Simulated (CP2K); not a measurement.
# CH3NO (formamide): PBE/TZV2P-MOLOPT-PBE-GTH (core potential)

What is the vertical ionisation energy of CH3NO (formamide) at PBE/TZV2P-MOLOPT-PBE-GTH (core potential)? 

Program for the calculation: CP2K 2026.2.

2 further runs of the same task are left out: 2 set aside as unsound or not needed.

## 1. The structure to begin with

CH3NO: 6 atoms, total charge 0, spin state singlet. As SMILES, `NC=O`. The shape is that of a PBE0-D4/def2-TZVP optimisation. This is one conformer, not always the lowest.

Bond lengths: N1–C2 1.351 Å, C2–O3 1.206 Å, N1–H4 1.006 Å, N1–H5 1.003 Å, C2–H6 1.107 Å. Angles: N1–C2–O3 125.0°, N1–C2–H6 112.3°, O3–C2–H6 122.7°, C2–N1–H4 119.3°, C2–N1–H5 121.3°, H4–N1–H5 119.4°.

## 2. A single-point energy at PBE/TZV2P-MOLOPT-PBE-GTH (core potential)

molecule.xyz reads:

```xyz
6

N      0.135720    -0.591040    -0.333010
C     -0.134250     0.561630     0.317700
O     -1.227890     0.902670     0.694540
H     -0.614220    -1.231790    -0.531520
H      1.068760    -0.819560    -0.622490
H      0.771890     1.178090     0.474790
```

job.inp reads:

```
&GLOBAL
   PROJECT_NAME job
   RUN_TYPE ENERGY
   PRINT_LEVEL MEDIUM
&END

&FORCE_EVAL
   METHOD QUICKSTEP
   &DFT
      BASIS_SET_FILE_NAME BASIS_MOLOPT_UZH
      POTENTIAL_FILE_NAME POTENTIAL_UZH
      &QS
         METHOD GPW
         EPS_DEFAULT 1.0E-10
      &END
      # real-space grids
      &MGRID
         CUTOFF 400
         REL_CUTOFF 50
         NGRIDS 4
      &END
      # isolated system
      &POISSON
         PERIODIC NONE
         POISSON_SOLVER MULTIPOLE
      &END
      &SCF
         SCF_GUESS ATOMIC
         EPS_SCF 1.0E-06
         MAX_SCF 30
         &OT
            MINIMIZER DIIS
            PRECONDITIONER FULL_ALL
         &END
         &OUTER_SCF
            EPS_SCF 1.0E-06
            MAX_SCF 5
         &END
      &END
      # exchange and correlation
      &XC
         &XC_FUNCTIONAL PBE
         &END
      &END
      &PRINT
         &MOMENTS
            PERIODIC F
            REFERENCE COM
            MAX_MOMENT 1
         &END
         &MO_CUBES
            NLUMO 3
            NHOMO -1
            WRITE_CUBE F
         &END
         &HIRSHFELD OFF
         &END
      &END
   &END
   # structure
   &SUBSYS
      &CELL
         ABC 9.3 9.4 8.3
         PERIODIC NONE
      &END
      &TOPOLOGY
         COORD_FILE_NAME molecule.xyz
         COORD_FILE_FORMAT XYZ
         &CENTER_COORDINATES
         &END
      &END
      &KIND N
         BASIS_SET TZV2P-MOLOPT-PBE-GTH-q5
         POTENTIAL GTH-PBE-q5
      &END
      &KIND C
         BASIS_SET TZV2P-MOLOPT-PBE-GTH-q4
         POTENTIAL GTH-PBE-q4
      &END
      &KIND O
         BASIS_SET TZV2P-MOLOPT-PBE-GTH-q6
         POTENTIAL GTH-PBE-q6
      &END
      &KIND H
         BASIS_SET TZV2P-MOLOPT-PBE-GTH-q1
         POTENTIAL GTH-PBE-q1
      &END
   &END
&END
```

Launch:

```bash
$ OMP_NUM_THREADS=1 cp2k.psmp job.inp > job.out
```

Output:

```text
CP2K| version string:                                       CP2K version 2026.2
[...]
 GLOBAL| Method name                                                        CP2K
[...]
 GLOBAL| Run type                                                         ENERGY
[...]
 DFT| Spin restricted Kohn-Sham (RKS) calculation                            RKS
 DFT| Multiplicity                                                             1
[...]
 DFT| Charge                                                                   0
[...]
 FUNCTIONAL| PBE:
 QS| Method:                                                                 GPW
[...]
 QS| Density cutoff [a.u.]:                                                200.0
[...]
 QS| Relative density cutoff [a.u.]:                                        25.0
[...]
                             - Atoms:                                          6
[...]
                             - Spherical basis functions:                    129
[...]
 Number of electrons:                                                         18
[...]
     1 OT DIIS     0.15E+00    0.8     0.15721628       -31.3504418674 -3.14E+01
[...]
    19 OT DIIS     0.15E+00    0.8     0.00000080       -33.4520078209 -7.18E-11
  *** SCF run converged in    19 steps ***
[...]
  Overlap energy of the core charge distribution:               0.00000101689333
  Self energy of the core charge distribution:                -83.93980494971301
  Core Hamiltonian energy:                                     24.99496705115487
  Hartree energy:                                              34.36277626881702
  Exchange-correlation energy:                                 -8.86994720809901
  Total energy:                                               -33.45200782094680
[...]
                     Mulliken Population Analysis
 #  Atom  Element  Kind  Atomic population                           Net charge
       1     N        1          4.960967                              0.039033
       2     C        2          3.352364                              0.647636
       3     O        3          6.604299                             -0.604299
       4     H        4          1.017358                             -0.017358
       5     H        4          1.009325                             -0.009325
       6     H        4          1.055686                             -0.055686
 # Total charge                             18.000000                 -0.000000
[...]
  Dipole moment [Debye]
    X=  0.2757665E+01 Y= -0.2126880E+01 Z= -0.1620266E+01  Total=      3.8410410
[...]
 WARNING : did not converge in ot_eigensolver
 number of iterations          299  exceeded maximum
 current gradient / target gradient   8.1388295629596433E-004  /    1.0000000000000001E-005
[...]
 HOMO - LUMO gap [eV] :    5.302634
 ENERGY| Total FORCE_EVAL ( QS ) energy [hartree]            -33.452007820946797
[...]
```

It took 17 s on 1 thread of Arm Neoverse V2, shared host; peak memory 0.63 GiB.

## 3. The doublet cation at the same level

gas.inp reads:

```
&GLOBAL
  PROJECT gas
  RUN_TYPE ENERGY
  PRINT_LEVEL MEDIUM
&END

&FORCE_EVAL
  METHOD QUICKSTEP
  &DFT
    BASIS_SET_FILE_NAME BASIS_MOLOPT_UZH
    POTENTIAL_FILE_NAME POTENTIAL_UZH
    CHARGE 1
    MULTIPLICITY 2
    UKS T
    &QS
      METHOD GPW
      EPS_DEFAULT 1.0E-10
    &END
    # real-space grids
    &MGRID
      CUTOFF 400
      REL_CUTOFF 50
      NGRIDS 4
    &END
    &POISSON
      PERIODIC NONE
      POISSON_SOLVER MULTIPOLE
    &END
    # self-consistent field
    &SCF
      SCF_GUESS ATOMIC
      EPS_SCF 1.0E-06
      MAX_SCF 50
      &OT
        MINIMIZER DIIS
        PRECONDITIONER FULL_ALL
      &END
      &OUTER_SCF
        EPS_SCF 1.0E-06
        MAX_SCF 8
      &END
    &END
    &XC
      &XC_FUNCTIONAL PBE
      &END
    &END
    # extra output
    &PRINT
      &MOMENTS
        PERIODIC F
        REFERENCE COM
        MAX_MOMENT 1
      &END
      &MO_CUBES
        NLUMO 3
        NHOMO -1
        WRITE_CUBE F
      &END
      &HIRSHFELD OFF
      &END
    &END
  &END
  &SUBSYS
    # vacuum box
    &CELL
      ABC 9.3 9.4 8.3
      PERIODIC NONE
    &END
    &COORD
      N      4.865285     4.135810     3.780965
      C      4.595315     5.288480     4.431675
      O      3.501675     5.629520     4.808515
      H      4.115345     3.495060     3.582455
      H      5.798325     3.907290     3.491485
      H      5.501455     5.904940     4.588765
    &END
    &KIND N
      BASIS_SET TZV2P-MOLOPT-PBE-GTH-q5
      POTENTIAL GTH-PBE-q5
    &END
    &KIND C
      BASIS_SET TZV2P-MOLOPT-PBE-GTH-q4
      POTENTIAL GTH-PBE-q4
    &END
    &KIND O
      BASIS_SET TZV2P-MOLOPT-PBE-GTH-q6
      POTENTIAL GTH-PBE-q6
    &END
    &KIND H
      BASIS_SET TZV2P-MOLOPT-PBE-GTH-q1
      POTENTIAL GTH-PBE-q1
    &END
  &END
&END
```

Launch:

```bash
$ OMP_NUM_THREADS=1 cp2k.psmp -i gas.inp -o gas.out
```

Output:

```text
CP2K| version string:                                       CP2K version 2026.2
[...]
 GLOBAL| Method name                                                        CP2K
[...]
 GLOBAL| Run type                                                         ENERGY
[...]
 DFT| Spin unrestricted (spin-polarized) Kohn-Sham calculation               UKS
 DFT| Multiplicity                                                             2
[...]
 DFT| Charge                                                                   1
[...]
 FUNCTIONAL| PBE:
 QS| Method:                                                                 GPW
[...]
 QS| Density cutoff [a.u.]:                                                200.0
[...]
 QS| Relative density cutoff [a.u.]:                                        25.0
[...]
                             - Atoms:                                          6
[...]
                             - Spherical basis functions:                    129
[...]
 Number of electrons:                                                          9
[...]
     1 OT DIIS     0.15E+00    1.2     0.08574325       -30.8795527216 -3.09E+01
[...]
    40 OT DIIS     0.15E+00    1.3     0.00000091       -33.0814631082 -2.90E-09
  *** SCF run converged in    40 steps ***
[...]
  Overlap energy of the core charge distribution:               0.00000101689333
  Self energy of the core charge distribution:                -83.93980494971301
  Core Hamiltonian energy:                                     24.55435768217718
  Hartree energy:                                              34.82534685232560
  Exchange-correlation energy:                                 -8.52136370992540
  Total energy:                                               -33.08146310824229
[...]
                     Mulliken Population Analysis
 #  Atom  Element  Kind  Atomic population (alpha,beta) Net charge  Spin moment
       1     N        1         2.487924     2.438999     0.073077     0.048925
       2     C        2         1.569773     1.649234     0.780993    -0.079461
       3     O        3         3.509623     2.655266    -0.164890     0.854357
       4     H        4         0.468138     0.456490     0.075372     0.011648
       5     H        4         0.458249     0.457059     0.084691     0.001190
       6     H        4         0.506292     0.342952     0.150757     0.163340
 # Total charge and spin        9.000000     8.000000     1.000000     1.000000
[...]
  Dipole moment [Debye]
    X=  0.2640184E+01 Y= -0.1255339E+01 Z= -0.1138208E+01  Total=      3.1371907
[...]
 WARNING : did not converge in ot_eigensolver
 number of iterations          299  exceeded maximum
 current gradient / target gradient   4.3223378445780879E-004  /    1.0000000000000001E-005
[...]
 WARNING : did not converge in ot_eigensolver
 number of iterations          299  exceeded maximum
 current gradient / target gradient   6.2118294678036967E-004  /    1.0000000000000001E-005
[...]
 HOMO - LUMO gap [eV] :    0.599974
 ENERGY| Total FORCE_EVAL ( QS ) energy [hartree]            -33.081463108242289
[...]
```

Wall time 57 s (1 thread of Arm Neoverse V2, shared host); peak memory 0.79 GiB.

## 4. Summary of results

At PBE/TZV2P-MOLOPT-PBE-GTH (core potential):

```
                                          quantity         value
                       singlet CH3NO: total energy  -33.45201 Eh
                      singlet CH3NO: dipole moment        3.84 D
                        singlet CH3NO: HOMO energy      -5.94 eV
                        singlet CH3NO: LUMO energy      -0.64 eV
                      singlet CH3NO: HOMO–LUMO gap       5.30 eV
                      doublet cation: total energy  -33.08146 Eh
doublet cation: HOMO energy (highest over α and β)     -14.74 eV
 doublet cation: LUMO energy (lowest over α and β)     -14.14 eV
                              doublet cation: ⟨S²⟩         0.754
vertical ionisation energy (to the doublet cation)     10.083 eV
```

In words: Removing an electron at fixed nuclei costs 10.08 eV (233 kcal/mol). −ε(HOMO) before ionisation, 5.94 eV, is 4.14 eV below this ionisation energy.
